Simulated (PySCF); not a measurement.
**MP2/STO-3G run of CHF (SMILES [CH]F)**

Aim: the vertical ionisation energy of CHF at MP2/STO-3G, from 2 runs. Input form: a Python script.

The calculation is run with PySCF 2.14.0.

22 further runs of the same task are left out: 10 that didn't finish, 12 set aside as unsound or not needed.

## 1. The system as given

CHF has 3 atoms, charge 0, and is taken as a singlet. As SMILES, `[CH]F`. The coordinates come from a GFN2-xTB relaxation.

Bond lengths: C1–F2 1.316 Å, C1–H3 1.069 Å. Angles: F2–C1–H3 121.3°.

## 2. The energy at MP2/STO-3G

Input file calc.py:

```python
from pyscf import gto, mp

mol = gto.M(
    atom='''
C     -0.242131    -0.678771    -0.201010
F      1.832297    -0.021316     1.001876
H     -1.590148     0.700087    -0.800866
''',
    charge=0,
    max_memory=1860,
    unit='bohr',
    verbose=3,
    basis='sto-3g',
)

hf = mol.RHF()
hf.conv_tol = 1e-10
hf.kernel()
if not hf.converged:
    hf = hf.newton().run(hf.mo_coeff, hf.mo_occ)

pt = mp.MP2(hf, frozen=2).run()
e_tot = pt.e_tot
print('Final energy', e_tot)
```

On the command line:

```sh
$ OMP_NUM_THREADS=1 python calc.py
```

Output:

```text
converged SCF energy = -135.858590808208
E(RMP2) = -135.921587505818  E_corr = -0.0629966976097145
E(SCS-RMP2) = -135.925442848884  E_corr = -0.0668520406762783
Final energy -135.92158750581785
```

Run time: 0.81 s. Hardware: 1 thread of Arm Neoverse V1, shared host; peak memory 0.12 GiB.

## 3. The doublet cation, same level

Input file job.py:

```python
from pyscf import gto, mp

mol = gto.M(
    atom='C -0.128130 -0.359190 -0.106370; F 0.969610 -0.011280 0.530170; H -0.841470 0.370470 -0.423800',
    basis='sto-3g',
    max_memory=1860,
    charge=1,
    spin=1,
    verbose=4,
)

myscf = mol.UHF()
myscf.conv_tol = 1e-10
myscf.kernel()
if not myscf.converged:
    myscf = myscf.newton().run(myscf.mo_coeff, myscf.mo_occ)

pt = mp.MP2(myscf, frozen=2).run()
e_tot = pt.e_tot
print(f'total energy: {e_tot:.8f} hartree')
```

On the command line:

```sh
$ OMP_NUM_THREADS=1 python job.py
```

Output:

```text
PySCF version 2.14.0

[INPUT] num. atoms = 3
[INPUT] num. electrons = 15
[INPUT] charge = 1
[INPUT] spin (= nelec alpha-beta = 2S) = 1
[INPUT] symmetry False subgroup None
[INPUT] Mole.unit = angstrom
[INPUT] Symbol           X                Y                Z      unit          X                Y                Z       unit  Magmom
[INPUT]  1 C     -0.128130000000  -0.359190000000  -0.106370000000 AA   -0.242130608341  -0.678770726683  -0.201010167870 Bohr   0.0
[INPUT]  2 F      0.969610000000  -0.011280000000   0.530170000000 AA    1.832297347640  -0.021316110685   1.001876099461 Bohr   0.0
[INPUT]  3 H     -0.841470000000   0.370470000000  -0.423800000000 AA   -1.590147842038   0.700086837368  -0.800865931591 Bohr   0.0

nuclear repulsion = 26.9760243262819
number of shells = 7
number of NR pGTOs = 33
number of NR cGTOs = 11
basis = sto-3g
ecp = {}

[... 77 lines left out ...]
converged SCF energy = -135.611495890697  <S^2> = 0.76460888  2S+1 = 2.0145559
[... 1 line left out ...]
******** <class 'pyscf.mp.ump2.UMP2'> ********
nocc = (np.int64(6), np.int64(5)), nmo = (9, 9)
frozen orbitals 2
E(UMP2) = -135.693874037917  E_corr = -0.0823781472209446
E(SCS-UMP2) = -135.694730323975  E_corr = -0.0832344332786287
E_corr(same-spin) = -0.0180223192921209
E_corr(oppo-spin) = -0.0643558279288237
total energy: -135.69387404 hartree
```

It took 0.83 s on 1 thread of Arm Neoverse V1, shared host; peak memory 0.12 GiB.

## 4. Outcome

At MP2/STO-3G, 2 core orbitals frozen:

| quantity | value |
| --- | --- |
| singlet CHF: total energy | -135.92159 Eh |
| singlet CHF: dipole moment (Hartree–Fock density) | 1.51 D |
| singlet CHF: HOMO energy (Hartree–Fock orbitals) | -7.40 eV |
| singlet CHF: LUMO energy (Hartree–Fock orbitals) | 6.64 eV |
| singlet CHF: HOMO–LUMO gap (Hartree–Fock orbitals) | 14.04 eV |
| singlet CHF: correlation energy (2 core orbitals frozen) | -63.0 mEh |
| doublet cation: total energy | -135.69387 Eh |
| doublet cation: HOMO energy (Hartree–Fock orbitals) (highest over α and β) | -22.74 eV |
| doublet cation: LUMO energy (Hartree–Fock orbitals) (lowest over α and β) | -7.20 eV |
| doublet cation: correlation energy (2 core orbitals frozen) | -82.4 mEh |
| doublet cation: ⟨S²⟩ of the reference determinant | 0.765 |
| vertical ionisation energy (to the doublet cation) | 6.196 eV |

**Reading.** Removing an electron at fixed nuclei costs 6.20 eV (598 kJ/mol). In a minimal basis such a difference can be off by several eV, whatever the method. Mulliken charges (singlet CHF) of the mean-field density run from -0.11 on F2 to +0.07 on C1; they depend strongly on the basis. Mulliken charges (doublet cation) of the mean-field density run from +0.13 on F2 to +0.59 on C1.
